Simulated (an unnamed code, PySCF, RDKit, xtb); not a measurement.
# Solving C2PS−, step by step

Task: start from the formula C2PS− (charge -1), draw up candidate structures, narrow them down in stages, and characterise the one that lies lowest at 600 K.

Plan: many cheap relaxations first (GFN2-xTB), then density-functional screening, relaxation at B3LYP-D3(BJ)/def2-SVPD, vibrations and a final energy. The numbers are computed, not measured.

7 further runs of the same task are left out: 7 set aside as unsound or not needed.

## 1. Possible bonding patterns

All bonding patterns within simple valence rules are listed by program: one Lewis structure each, at most two rings and one unusual centre or charged pair. O–O, O–halogen and N–halogen bonds and N–N–N chains are not drawn. That gives 9 candidates.

| label | SMILES | spin |
| --- | --- | --- |
| c092 | [C-]#CP=S | singlet |
| c365 | [C]=C1[P-]S1 | singlet |
| c424 | [c-]1c2s[p@]1-2 | singlet |
| c561 | [C-]#SC#P | singlet |
| c613 | [C-]#P=C=S | singlet |
| c661 | [P-]=C=C=S | singlet |
| c709 | [C]=C1[P-]S1 | triplet |
| c723 | [c-]1c2s[p@@]1-2 | singlet |
| c762 | [C-]#CS#P | singlet |

Candidates are built by distance geometry, with a force field where one applies, in up to four conformers (letters a to d). 16 starts with atoms placed at random are added, to find patterns that the rules miss.

## 2. First filter: tight binding

All 25 starts are relaxed the same way. One of them, c723a (enumerated, embedded by distance geometry and MMFF94), in full:

start.xyz reads:

```xyz
4
c723a
C     -2.286746    -3.164512    -4.087347
C     -2.355263    -3.661743    -2.889260
P     -1.936803    -1.520339    -3.775319
S     -2.012092    -2.312966    -1.936989
```

Run with:

```sh
xtb start.xyz --gfn 2 --opt --chrg -1
```

What it wrote, shortened:

```text
* xtb version 6.7.1
[...]
          :  # basis functions                  28          :
[...]
          :  # electrons                        20          :
[...]
          :  Hamiltonian                  GFN2-xTB          :
[...]
          :  net charge                         -1          :
          :  unpaired electrons                  0          :
[...]
   *** convergence criteria satisfied after 17 iterations ***
[...]
   *** GEOMETRY OPTIMIZATION CONVERGED AFTER 17 ITERATIONS ***
[...]
   *** convergence criteria satisfied after 3 iterations ***
[...]
         ::                     SUMMARY                     ::
         :::::::::::::::::::::::::::::::::::::::::::::::::::::
         :: total energy             -10.110821309529 Eh    ::
         :: gradient norm              0.000274880416 Eh/a0 ::
         :: HOMO-LUMO gap              1.468921650689 eV    ::
         ::.................................................::
         :: SCC energy               -10.187744716799 Eh    ::
         :: -> isotropic ES            0.102391156637 Eh    ::
         :: -> anisotropic ES         -0.014588438836 Eh    ::
         :: -> anisotropic XC          0.004659155838 Eh    ::
         :: -> dispersion             -0.003736853073 Eh    ::
         :: repulsion energy           0.076923407270 Eh    ::
         :: add. restraining           0.000000000000 Eh    ::
         :: total charge              -1.000000000000 e     ::
         :::::::::::::::::::::::::::::::::::::::::::::::::::::
[...]
        10        2.0000           -0.1509693              -4.1081 (HOMO)
        11                         -0.0969874              -2.6392 (LUMO)
[...]
     #   Z          covCN         q      C6AA      α(0)
     1   6 C        1.950    -0.176    36.146     9.709
     2   6 C        2.865    -0.003    28.100     8.689
     3  15 P        2.756    -0.493   184.785    24.452
     4  16 S        1.936    -0.327   155.310    20.975
[...]
     #   Z sym  total        # sym  WBO       # sym  WBO       # sym  WBO
 ---------------------------------------------------------------------------
     1   6 C    3.071 --     2 C    1.776     3 P    1.111     4 S    0.185
     2   6 C    3.565 --     1 C    1.776     4 S    0.988     3 P    0.801
     3  15 P    3.064 --     4 S    1.152     1 C    1.111     2 C    0.801
     4  16 S    2.324 --     3 P    1.152     2 C    0.988     1 C    0.185
 ---------------------------------------------------------------------------
[...]
molecular dipole:
                 x           y           z       tot (Debye)
 q only:        3.822       4.066       5.983
   full:        3.913       4.446       5.982      21.395
molecular quadrupole (traceless):
[...]
          | TOTAL ENERGY              -10.110821309529 Eh   |
          | GRADIENT NORM               0.000274880416 Eh/α |
          | HOMO-LUMO GAP               1.468921650689 eV   |
           -------------------------------------------------
[...]
```

## 3. What the search left

25 of the 25 relaxations converged; 13 ended on a minimum already found. 12 distinct structures remain:

| label | start | SMILES after | spin | energy (kcal/mol) | note |
| --- | --- | --- | --- | --- | --- |
| c064 | random and drawn | [P-]=C=C=S | singlet | 0.0 |  |
| c613a | drawn and random | [S-]C1=C=P1 | singlet | 12.0 | bonds changed |
| c092a | drawn and random | [C-]#CP=S | singlet | 14.9 |  |
| c709a | drawn | [C-]#CP=S | triplet | 35.2 | bonds changed |
| c924 | random | [C]12[C]3[P]1[S]23 ‡ | singlet | 36.9 |  |
| c079 | random and drawn | [C]=C1[P-]S1 | singlet | 37.1 |  |
| c723a | drawn and random | [c-]1c2sp1-2 | singlet | 39.9 |  |
| c720 | random | [C]1[C]2[P][S]12 ‡ | singlet | 45.4 |  |
| c762a | drawn | [C-]#CS#P | singlet | 47.2 |  |
| c880 | random | [C]1[P][C][S]1 ‡ | singlet | 51.3 |  |
| c926 | random | [C-]#P=C=S | singlet | 70.0 |  |
| c561a | drawn | [C-]#SC#P | singlet | 89.2 |  |

‡ marks the bonded skeleton alone, with all bonds drawn single: no Lewis structure was assigned that passes a check against the bond lengths.

GFN2-xTB has no spin polarisation, so it can't rank spin states and is rough for open shells.

## 4. Second filter: single points

A choice of the minima (the low ones first, few conformers of a pattern, up to a cap) and the lowest that fell apart get a single point at r2SCAN-D4/def2-SVPD on the tight-binding geometry, and one at HF/STO-3G for comparison. The lowest singlets are also tried as triplets at the same geometry (label ending in t). The first, c064:

input.yaml reads:

```yaml
crystal:
  periodic: [false, false, false]
  atoms:
    - {symbol: C, position_ang: [-0.697534, 0.413652, 0.040273]}
    - {symbol: C, position_ang: [-0.030845, -0.223116, 0.880400]}
    - {symbol: P, position_ang: [0.852861, -1.075307, 1.989929]}
    - {symbol: S, position_ang: [-1.558431, 1.246471, -1.044912]}
basis:
  gaussian:
    orbitals: def2-SVPD
hamiltonian:
  xc: r2scan
  dispersion: d4
total_charge: -1
magnetization:
  spin_polarized: false
scf:
  lower_state_search: off
```

Run with:

```sh
dft run input.yaml --threads 1 --pin off --max-ram 2610MiB --events-out events.jsonl --progress --plain --runs-dir runs
```

What it wrote, shortened:

```text
Warning: RAYON_NUM_THREADS=1 ignored (pool sized by the plan → 1); use --threads N
Functional definition: r2SCAN
  name "r2SCAN"
[...]
841 factors; their error is unknown
[...]
mean field -22186.55184293 eV, -815.3407416426 hartree, gradient 3.6e-6 eV, S^2 0.000000; 0 other end points of the search recorded, 0 dependent functions left out
reference -22186.55185542 eV, -815.3407421016 hartree; 22, 22 occupied and 69, 69 virtual orbitals, 841 factors
Total energy: -22186.58153722 eV, -815.3418328878 hartree
Checks for a lower state left out: stability, starts, cluster_reference, orbital_swaps, neighbouring_geometries, increment
```

It took 45 s on 1 thread of AMD EPYC (Zen 3), shared host.

Relative energies in kcal/mol, each column from its lowest structure that stays in one piece:

| label | SMILES | spin | GFN2-xTB | HF/STO-3G | r2SCAN-D4/def2-SVPD |
| --- | --- | --- | --- | --- | --- |
| c064t | [P-]=C=C=S | triplet | – | – | 0.0 |
| c064 | [P-]=C=C=S | singlet | 0.0 | 0.0 | 20.4 |
| c092a | [C-]#CP=S | singlet | 14.9 | 7.0 | 21.7 |
| c613a | [S-]C1=C=P1 | singlet | 12.0 | 5.3 | 28.4 |
| c613at | [S-]C1=C=P1 | triplet | – | – | 46.0 |
| c709a | [C-]#CP=S | triplet | 35.2 | 3.8 | 52.6 |

## 5. Relaxing the best candidates

3 candidates are relaxed at B3LYP-D3(BJ)/def2-SVPD (chosen among the lowest in one piece, with other spins of them). The first, c064t:

input.yaml reads:

```yaml
crystal:
  periodic: [false, false, false]
  atoms:
    - symbol: C
      position_ang: [-0.697534, 0.413652, 0.040273]
    - symbol: C
      position_ang: [-0.030845, -0.223116, 0.880400]
    - symbol: P
      position_ang: [0.852861, -1.075307, 1.989929]
    - symbol: S
      position_ang: [-1.558431, 1.246471, -1.044912]
basis:
  gaussian: {orbitals: def2-SVPD}
total_charge: -1
magnetization: {spin_polarized: true, initial_magnetization: 2}
hamiltonian: {xc: {name: B3LYP}, dispersion: d3bj}
relax: {f_tol: 0.003}
```

Run with:

```sh
dft run input.yaml --threads 1 --pin off --max-ram 2610MiB --events-out events.jsonl --progress --plain --runs-dir runs
```

What it wrote, shortened:

```text
Warning: RAYON_NUM_THREADS=1 ignored (pool sized by the plan → 1); use --threads N
[...]
Functional definition: B3LYP
  name "B3LYP"
[...]
948 factors; integrals over basis functions are off by at most 1.9e-4 eV
[...]
mean field -22190.86862362 eV, -815.4993804070 hartree, gradient 2.9e-5 eV, S^2 2.024639; 0 other end points of the search recorded, 0 dependent functions left out
[...]
reference -22190.86884421 eV, -815.4993885135 hartree; 23, 21 occupied and 68, 70 virtual orbitals, 948 factors
relax step   1: F+E_penalty+E_count = -22191.07396362 eV  Δ(F+E_penalty+E_count) = +0.000e0 eV  max|allowed force component| = 1.142e0 eV/Å  Δτ_max = 0.0000 Å  (31 SCF iters, accepted)
[...]
relax step   6: F+E_penalty+E_count = -22191.11145499 eV  Δ(F+E_penalty+E_count) = -1.279e-5 eV  max|allowed force component| = 1.228e-2 eV/Å  Δτ_max = 0.0006 Å  (28 SCF iters, accepted)
[...]
relax step   7: F+E_penalty+E_count = -22191.11146539 eV  Δ(F+E_penalty+E_count) = -1.040e-5 eV  max|allowed force component| = 2.709e-4 eV/Å  Δτ_max = 0.0012 Å  (39 SCF iters, accepted)
948 factors; integrals over basis functions are off by at most 1.9e-4 eV
[...]
mean field -22190.90849056 eV, -815.5008454901 hartree, gradient 2.4e-5 eV, S^2 2.027299; 1 other end points of the search recorded, 0 dependent functions left out
[...]
reference -22190.90871260 eV, -815.5008536497 hartree; 23, 21 occupied and 68, 70 virtual orbitals, 948 factors
Total energy: -22191.11168742 eV, -815.5083128371 hartree
Atom 0 at    -0.702515     0.421480     0.033407 Å, force     0.000210     0.000021     0.000063 eV/Å
Atom 1 at    -0.022485    -0.232833     0.889286 Å, force    -0.000271    -0.000049    -0.000085 eV/Å
Atom 2 at     0.865826    -1.087799     2.007505 Å, force     0.000084     0.000036     0.000015 eV/Å
Atom 3 at    -1.574776     1.260853    -1.064508 Å, force    -0.000024    -0.000008     0.000007 eV/Å
Dipole moment:     0.047038    -0.045274     0.059213 e Å
```

It took 93 s on 1 thread of AMD EPYC (Zen 3), shared host.

Energy change by step (eV): 0.0000, -0.0354, -0.0374, -0.0375, -0.0375, -0.0375, -0.0375.

After the run. Bond lengths: C1–C2 1.274 Å, C2–P3 1.664 Å, C1–S4 1.634 Å. Angles: C1–C2–P3 180.0°, C2–C1–S4 180.0°.

## 6. Ranking at B3LYP-D3(BJ)/def2-SVPD

| label | spin | r2SCAN-D4/def2-SVPD (kcal/mol) | B3LYP-D3(BJ)/def2-SVPD, relaxed (kcal/mol) | time |
| --- | --- | --- | --- | --- |
| c064t | triplet | 0.0 | 0.0 | 93 s |
| c092a | singlet | 21.7 | 16.5 | 42 s |
| c064 | singlet | 20.4 | 16.7 | 71 s |

c064t: Bond lengths: C1–C2 1.274 Å, C2–P3 1.664 Å, C1–S4 1.634 Å. Angles: C1–C2–P3 180.0°, C2–C1–S4 180.0°.

c092a: Bond lengths: C1–C2 1.268 Å, C2–P3 1.703 Å, P3–S4 2.010 Å. Angles: C1–C2–P3 166.0°, C2–P3–S4 111.8°.

c064: Bond lengths: C1–C2 1.281 Å, C2–P3 1.654 Å, C1–S4 1.627 Å. Angles: C1–C2–P3 179.9°, C2–C1–S4 179.7°.

## 7. Vibrations and thermal terms

The lowest few in one piece go on as finalists. Harmonic vibrations at B3LYP-D3(BJ)/def2-SVPD test each finalist and give the zero-point energy and the thermal terms. The first, c064t:

input.yaml reads:

```yaml
crystal:
  periodic: [false, false, false]
  atoms:
    - {symbol: C, position_ang: [0.000000, 0.000000, -0.644558]}
    - {symbol: C, position_ang: [0.000000, 0.000000, 0.629450]}
    - {symbol: P, position_ang: [0.000000, 0.000000, 2.293925]}
    - {symbol: S, position_ang: [0.000000, 0.000000, -2.278817]}
basis:
  gaussian: {orbitals: def2-SVPD}
hamiltonian: {xc: {name: B3LYP}, dispersion: d3bj}
phonons: {}
total_charge: -1
scf: {lower_state_search: off}
magnetization: {spin_polarized: true, initial_magnetization: 2}
```

Run with:

```sh
dft run input.yaml --threads 1 --pin off --max-ram 2610MiB --events-out events.jsonl --progress --plain --runs-dir runs
```

What it wrote, shortened:

```text
Warning: RAYON_NUM_THREADS=1 ignored (pool sized by the plan → 1); use --threads N
[... 2 set-up lines as earlier in the session ...]
[...]
948 factors; integrals over basis functions are off by at most 3.8e-4 eV
[...]
mean field -22190.90849057 eV, -815.5008454905 hartree, gradient 5.4e-6 eV, S^2 2.027299; 0 other end points of the search recorded, 0 dependent functions left out
[...]
reference -22190.90871260 eV, -815.5008536501 hartree; 23, 21 occupied and 68, 70 virtual orbitals, 948 factors
[...]
948 factors; integrals over basis functions are off by at most 3.8e-4 eV
mean field -22190.90847868 eV, -815.5008450535 hartree, gradient 1.8e-6 eV, S^2 2.027299; 0 other end points of the search recorded, 0 dependent functions left out
[...]
reference -22190.90870072 eV, -815.5008532131 hartree; 23, 21 occupied and 68, 70 virtual orbitals, 948 factors
[...]
948 factors; integrals over basis functions are off by at most 3.8e-4 eV
[...]
948 factors; integrals over basis functions are off by at most 3.8e-4 eV
mean field -22190.90847265 eV, -815.5008448320 hartree, gradient 1.9e-6 eV, S^2 2.027340; 0 other end points of the search recorded, 0 dependent functions left out
[...]
reference -22190.90869472 eV, -815.5008529929 hartree; 23, 21 occupied and 68, 70 virtual orbitals, 948 factors
Total energy: -22191.11168743 eV, -815.5083128374 hartree
Atom 0 at     0.000000     0.000000    -0.644558 Å, force     0.000000    -0.000000     0.000136 eV/Å
Atom 1 at     0.000000     0.000000     0.629450 Å, force     0.000000     0.000000    -0.000164 eV/Å
Atom 2 at     0.000000     0.000000     2.293925 Å, force    -0.000000     0.000000     0.000031 eV/Å
Atom 3 at     0.000000     0.000000    -2.278817 Å, force    -0.000000     0.000000    -0.000003 eV/Å
Dipole moment:    -0.000000     0.000000     0.088138 e Å
Vibrations: 157.85 157.85 377.62 377.62 502.49 1038.22 1882.96 cm⁻¹, zero-point energy 0.278630 eV
Checks for a lower state left out: stability, starts, cluster_reference, orbital_swaps, neighbouring_geometries, increment
```

Wall time 2.8 min (1 thread of AMD EPYC (Zen 3), shared host).

## 8. Thermal terms of the finalists

At 600 K and 1 atm, ideal gas, rigid rotor and harmonic oscillator:

| label | SMILES | spin | point group | lowest mode (cm⁻¹) | zero-point (kcal/mol) | G − E (kcal/mol) |
| --- | --- | --- | --- | --- | --- | --- |
| c064t | [P-]=C=C=S | triplet | C∞v | 158 | 6.4 | -32.9 |
| c092a | [C-]#CP=S | singlet | Cs | 140 | 5.7 | -35.8 |
| c064 | [P-]=C=C=S | singlet | C∞v | 98 | 6.4 | -32.2 |

## 9. Last filter: a higher level

Single points at CCSD(T)/def2-SVPD + MP2/def2-TZVPPD - MP2/def2-SVPD on the refined geometries decide the order.

c064t, CCSD(T)/def2-SVPD:

input.yaml reads:

```yaml
crystal:
  periodic: [false, false, false]
  atoms:
    - {symbol: C, position_ang: [0.000000, 0.000000, -0.644558]}
    - {symbol: C, position_ang: [0.000000, 0.000000, 0.629450]}
    - {symbol: P, position_ang: [0.000000, 0.000000, 2.293925]}
    - {symbol: S, position_ang: [0.000000, 0.000000, -2.278817]}
basis:
  gaussian:
    orbitals: def2-SVPD
total_charge: -1
magnetization:
  spin_polarized: true
  initial_magnetization: 2
correlation:
  method: ccsd_t
  frozen_orbitals: {P: 5, S: 5, C: 1}
scf:
  omitted_lower_state_checks: [cluster_reference]
```

Run with:

```sh
dft run input.yaml --threads 1 --pin off --max-ram 2610MiB --events-out events.jsonl --progress --plain --runs-dir runs
```

What it wrote, shortened:

```text
Warning: RAYON_NUM_THREADS=1 ignored (pool sized by the plan → 1); use --threads N
Functional definition: HF
  name "HF"
[...]
866 factors; integrals over basis functions are off by at most 1.3e-3 eV
[...]
mean field -22142.12027557 eV, -813.7079116591 hartree, gradient 6.2e-6 eV, S^2 2.281876; 0 other end points of the search recorded, 0 dependent functions left out
12 core orbitals not correlated: weight in the atoms' cores, before any rotation towards them, 1.000 or more for the frozen orbitals, at most 0.000 for the correlated occupied ones
reference -22142.12027557 eV, -813.7079116591 hartree; 11, 9 occupied and 68, 70 virtual orbitals, 866 factors
second order -12.73376517 eV of doubles, -0.00000000 eV of singles
cycle   1  -13.05050495 eV  change   -3.2e-1 eV  update   1.4e-1
[...]
cycle  13  -13.82957880 eV  change   -5.5e-6 eV  update   1.2e-5
perturbative correction -0.76628220 eV, -0.0281603514 hartree
Total energy: -22156.71613657 eV, -814.2442996575 hartree
Checks for a lower state left out: cluster_reference
```

It took 24 s on 1 thread of AMD EPYC (Zen 3), shared host.

## 10. c064t at MP2/def2-TZVPPD

Changes to input.yaml since step 9:

```diff
@@ -9,3 +9,3 @@
   gaussian:
-    orbitals: def2-SVPD
+    orbitals: def2-TZVPPD.json
 total_charge: -1
@@ -15,5 +15,3 @@
 correlation:
-  method: ccsd_t
+  method: mp2
   frozen_orbitals: {P: 5, S: 5, C: 1}
-scf:
-  omitted_lower_state_checks: [cluster_reference]
```

The basis set def2-TZVPPD is read from a file made from the Basis Set Exchange's data (not shown).

Run with:

```sh
dft run input.yaml --threads 1 --pin off --max-ram 2610MiB --events-out events.jsonl --progress --plain --runs-dir runs
```

What it wrote:

```text
Warning: RAYON_NUM_THREADS=1 ignored (pool sized by the plan → 1); use --threads N
[... 2 set-up lines as earlier in the session ...]
  exchange = exact_x
  correlation = 0
1040 factors; integrals over basis functions are off by at most 1.1e-3 eV
mean field evaluation 1: about -22148.6711 eV, gradient 1.5e1 eV
mean field evaluation 2: about -22148.6746 eV, gradient 1.5e1 eV
mean field evaluation 4: about -22150.7691 eV, gradient 3.8e0 eV
mean field evaluation 8: about -22151.2115 eV, gradient 4.0e-1 eV
mean field evaluation 16: about -22148.9853 eV, gradient 1.4e1 eV
mean field -22151.21794450 eV, -814.0422448257 hartree, gradient 6.8e-6 eV, S^2 2.282671; 2 other end points of the search recorded, 0 dependent functions left out
12 core orbitals not correlated: weight in the atoms' cores, before any rotation towards them, 1.000 or more for the frozen orbitals, at most 0.000 for the correlated occupied ones
reference -22151.21794450 eV, -814.0422448257 hartree; 11, 9 occupied and 150, 152 virtual orbitals, 1040 factors
second order -15.43731219 eV of doubles, -0.00000000 eV of singles
Total energy: -22166.65525670 eV, -814.6095555850 hartree
```

Wall time 17 s (1 thread of AMD EPYC (Zen 3), shared host).

## 11. c092a at CCSD(T)/def2-SVPD

input.yaml reads:

```yaml
crystal:
  periodic: [false, false, false]
  atoms:
    - symbol: C
      position_ang: [-0.587073, -1.813152, -2.098390]
    - symbol: C
      position_ang: [-1.527084, -2.235252, -2.837260]
    - symbol: P
      position_ang: [-2.748102, -2.430393, -4.007931]
    - symbol: S
      position_ang: [-3.634935, -4.228234, -3.867841]
basis:
  gaussian:
    orbitals: def2-SVPD
total_charge: -1
correlation:
  method: ccsd_t
  frozen_orbitals: {P: 5, S: 5, C: 1}
```

Run with:

```sh
dft run input.yaml --threads 1 --pin off --max-ram 2610MiB --events-out events.jsonl --progress --plain --runs-dir runs
```

What it wrote, shortened:

```text
Warning: RAYON_NUM_THREADS=1 ignored (pool sized by the plan → 1); use --threads N
[... 2 set-up lines as earlier in the session ...]
[...]
866 factors; integrals over basis functions are off by at most 7.4e-4 eV
[...]
mean field -22140.76443078 eV, -813.6580852821 hartree, gradient 3.1e-6 eV, S^2 0.000000; 0 other end points of the search recorded, 0 dependent functions left out; unrestricted orbitals would lower it
12 core orbitals not correlated: weight in the atoms' cores, before any rotation towards them, 1.000 or more for the frozen orbitals, at most 0.000 for the correlated occupied ones
reference -22140.76443078 eV, -813.6580852821 hartree; 10, 10 occupied and 69, 69 virtual orbitals, 866 factors
second order -13.83395258 eV of doubles, -0.00000000 eV of singles
cycle   1  -13.81688812 eV  change    1.7e-2 eV  update   1.4e-1
[...]
cycle  13  -14.47997382 eV  change   -8.1e-6 eV  update   5.7e-6
perturbative correction -0.90100522 eV, -0.0331113310 hartree
Total energy: -22156.14540982 eV, -814.2233258361 hartree
```

Run time: 10 s. Hardware: 1 thread of AMD EPYC (Zen 3), shared host.

For c092a, c064 the log finds that unrestricted Hartree-Fock orbitals lie lower, a sign to watch the closed-shell reference there.

## 12. The ranking

Energies in kcal/mol from c064t; G adds the thermal terms to the CCSD(T)/def2-SVPD + MP2/def2-TZVPPD - MP2/def2-SVPD energy. The columns left of the relaxed level are at the tight-binding geometries.

| label | SMILES | spin | r2SCAN-D4/def2-SVPD | B3LYP-D3(BJ)/def2-SVPD | HF/def2-SVPD | MP2/def2-SVPD | CCSD(T)/def2-SVPD + MP2/def2-TZVPPD - MP2/def2-SVPD | G | share at equilibrium | T1 |
| --- | --- | --- | --- | --- | --- | --- | --- | --- | --- | --- |
| c064t | [P-]=C=C=S | triplet | 0.0 | 0.0 | 0.0 | 0.0 | 0.0 | 0.0 | 99.4 % | 0.038 |
| c092a | [C-]#CP=S | singlet | 21.7 | 16.5 | 31.3 | 5.9 | 8.9 | 6.0 | 0.6 % | 0.025 |
| c064 | [P-]=C=C=S | singlet | 20.4 | 16.7 | 35.8 | 7.5 | 11.8 | 12.4 | < 0.1 % | 0.027 |

Lowest found: c064t, `[P-]=C=C=S`, a triplet of point group C∞v. Bond lengths: C1–C2 1.274 Å, C2–P3 1.664 Å, C1–S4 1.634 Å. Angles: C1–C2–P3 180.0°, C2–C1–S4 180.0°.

```xyz
4

C     0.0000    0.0000   -0.6446
C     0.0000    0.0000    0.6294
P     0.0000    0.0000    2.2939
S     0.0000    0.0000   -2.2788
```

(Continued in part 2 of 2.)
